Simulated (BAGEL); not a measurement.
# SiHF (SMILES F[SiH]): HF/3-21G (density fitting with qzvpp-jkfit)

Aim: the vertical ionisation energy of SiHF at HF/3-21G (density fitting with qzvpp-jkfit), from 2 runs. 

The calculation is run with BAGEL 1.2.2.

2 further runs of the same task are left out: 2 set aside as unsound or not needed.

### 1 Starting point

SiHF: 3 atoms, total charge 0, spin state singlet. As SMILES, `F[SiH]`. The coordinates come from a PBE0-D4/def2-TZVP relaxation.

Bond lengths: F1–Si2 1.612 Å, Si2–H3 1.541 Å. Angles: F1–Si2–H3 96.3°.

### 2 The energy at HF/3-21G (density fitting with qzvpp-jkfit)

input.json

```json
{ "bagel": [

{
  "title": "molecule",
  "basis": "3-21g",
  "df_basis": "qzvpp-jkfit",
  "angstrom": "true",
  "geometry": [
    { "atom": "F", "xyz": [      -1.090200,       0.024400,      -0.602300 ] },
    { "atom": "Si", "xyz": [       0.186800,       0.629400,       0.173800 ] },
    { "atom": "H", "xyz": [       0.892400,      -0.718600,       0.415300 ] }
  ]
},

{
  "title": "hf"
},

{
  "title": "print",
  "file": "orbitals.molden",
  "orbitals": "true"
}

]}
```

Command:

```
$ BAGEL_NUM_THREADS=1 BAGEL input.json > input.out
```

Output:

```text
* using 1 threads per process

  ===============================================================
  ===============================================================

  *** Geometry ***

  { "atom" : "F", "xyz" : [     -2.060179,      0.046109,     -1.138182 ] },
  { "atom" : "Si", "xyz" : [      0.353001,      1.189394,      0.328434 ] },
  { "atom" : "H", "xyz" : [      1.686392,     -1.357957,      0.784803 ] },

  Number of auxiliary basis functions:      223

  Since a DF basis is specified, we compute 2- and 3-index integrals:
    o Being stored without compression. Storage requirement is 0.001 GB

  Number of basis functions:       24
  Number of electrons      :       24

    * METHOD: MOLECULE                             0.03

  *** RHF ***

  === Nuclear Repulsion ===
    48.1945753490

      * DIIS with orbital gradients will be used.

  === RHF iteration (3-21g) ===
      0       -386.79517063          0.04096257           0.00
      1       -386.85214641          0.02725179           0.00
      2       -386.88053827          0.00138782           0.00
      3       -386.88094192          0.00031636           0.00
      4       -386.88096325          0.00009332           0.00
      5       -386.88096480          0.00001962           0.00
      6       -386.88096486          0.00000335           0.00
      7       -386.88096486          0.00000070           0.00
      8       -386.88096486          0.00000017           0.00
      9       -386.88096486          0.00000003           0.00
     10       -386.88096486          0.00000001           0.00
    * SCF iteration converged.

    * Permanent dipole moment:
           (   -0.429424,    -0.127561,    -0.252533) a.u.

    * METHOD: HF                                   0.06

    * METHOD: PRINT                                0.00

  ===============================================================
```

It took 0.26 s on 1 thread of Arm Neoverse V2, shared host.

### 3 The doublet cation

calc.json

```json
{ "bagel": [

{
  "title": "molecule",
  "basis": "3-21g",
  "df_basis": "qzvpp-jkfit",
  "angstrom": "true",
  "geometry": [
    { "atom": "F", "xyz": [      -1.090200,       0.024400,      -0.602300 ] },
    { "atom": "Si", "xyz": [       0.186800,       0.629400,       0.173800 ] },
    { "atom": "H", "xyz": [       0.892400,      -0.718600,       0.415300 ] }
  ]
},

{ "title": "uhf", "charge": 1, "nopen": 1 },

{ "title": "print", "file": "orbitals.molden", "orbitals": "true" }

]}
```

Command:

```
$ BAGEL_NUM_THREADS=1 BAGEL calc.json > calc.out
```

Output:

```text
* using 1 threads per process

  ===============================================================
  ===============================================================

  *** Geometry ***

  { "atom" : "F", "xyz" : [     -2.060179,      0.046109,     -1.138182 ] },
  { "atom" : "Si", "xyz" : [      0.353001,      1.189394,      0.328434 ] },
  { "atom" : "H", "xyz" : [      1.686392,     -1.357957,      0.784803 ] },

  Number of auxiliary basis functions:      223

  Since a DF basis is specified, we compute 2- and 3-index integrals:
    o Being stored without compression. Storage requirement is 0.001 GB

  Number of basis functions:       24
  Number of electrons      :       24

    * METHOD: MOLECULE                             0.03

  *** Open-shell HF ***

  === Nuclear Repulsion ===
    48.1945753490

      * DIIS with orbital gradients will be used.

  === UHF iteration (3-21g) ===
      0       -386.43214474          0.08502611           0.00
      1       -386.50763792          0.06755999           0.00
      2       -386.53448953          0.04504670           0.00
      3       -386.55408733          0.00195443           0.00
      4       -386.55444166          0.00071074           0.00
      5       -386.55449802          0.00016997           0.00
      6       -386.55450080          0.00003687           0.00
      7       -386.55450122          0.00002130           0.01
      8       -386.55450140          0.00001378           0.00
      9       -386.55450148          0.00000404           0.00
     10       -386.55450148          0.00000223           0.00
     11       -386.55450148          0.00000087           0.00
     12       -386.55450148          0.00000031           0.00
     13       -386.55450148          0.00000007           0.00
     14       -386.55450148          0.00000003           0.00
     15       -386.55450148          0.00000002           0.00
     16       -386.55450148          0.00000001           0.00
     17       -386.55450148          0.00000001           0.00
    * SCF iteration converged.

    * S^2 (UHF) is 0.7714

    * Permanent dipole moment:
           (   -1.509188,    -0.787105,    -0.925242) a.u.

    * METHOD: UHF                                  0.12

    * METHOD: PRINT                                0.00

  ===============================================================
```

It took 0.32 s on 1 thread of Arm Neoverse V2, shared host.

### 4 Outcome

At HF/3-21G (density fitting with qzvpp-jkfit):

| quantity | value |
| --- | --- |
| singlet SiHF: total energy | -386.88096 Eh |
| singlet SiHF: dipole moment | 1.31 D |
| singlet SiHF: HOMO energy | -9.48 eV |
| singlet SiHF: LUMO energy | 0.62 eV |
| singlet SiHF: HOMO–LUMO gap | 10.11 eV |
| doublet cation: total energy | -386.55450 Eh |
| doublet cation: ⟨S²⟩ | 0.771 |
| vertical ionisation energy (to the doublet cation) | 8.884 eV |

In words: Removing an electron at fixed nuclei costs 8.88 eV (857 kJ/mol). The negative HOMO energy of the first species, 9.48 eV, lies 0.60 eV above that difference.
